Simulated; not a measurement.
Equilibrium volume per atom (Å³/atom) of solids drawn from the class of sulfides, selenides and tellurides, at two levels: PBE (PAW), and LDA (PAW).

| solid | PBE | LDA | shift (%) |
|---|---|---|---|
| GeS (Pnma, No. 62) | 22.03 | 18.96 | -13.9 |
| GeSe (Pnma, No. 62) | 24.62 | 21.37 | -13.2 |
| SiSe2 (Ibam, No. 72) | 36.76 | 25.95 | -29 |
| HgS (P3₂21, No. 154) | 28.08 | 21.83 | -22 |
| chalcopyrite CuGaSe2 | 22.64 | 20.78 | -8.2 |
| SnSe (Pnma, No. 62) | 28.32 | 25.15 | -11.2 |
| GaS (P6₃/mmc, No. 194) | 25.36 | 20.63 | -18.7 |

The shifts run from -29 % to -8.2 %, with a median of -13.9 %.

Over all 7 rows LDA is the larger in 0.

Database compounds that came out metallic weren't drawn.

Run without spin polarisation: GeS, GeSe, SiSe2, HgS, chalcopyrite CuGaSe2, SnSe.

Spin–orbit coupling is left out, also for the solids with elements from indium on (HgS, SnSe); its size isn't shown.

Caveats: PBE lacks long-range dispersion, so its cells are far too large where chains or layers are held together weakly (SiSe2, HgS, GaS), and much of the shift there comes from the gaps between them; the gap of the solid is closed in this run (PBE: chalcopyrite CuGaSe2). The program's density-functional and Hartree–Fock values are scalar-relativistic unless marked +SOC, with PAW data made under PBE.

The program is a first-principles code.
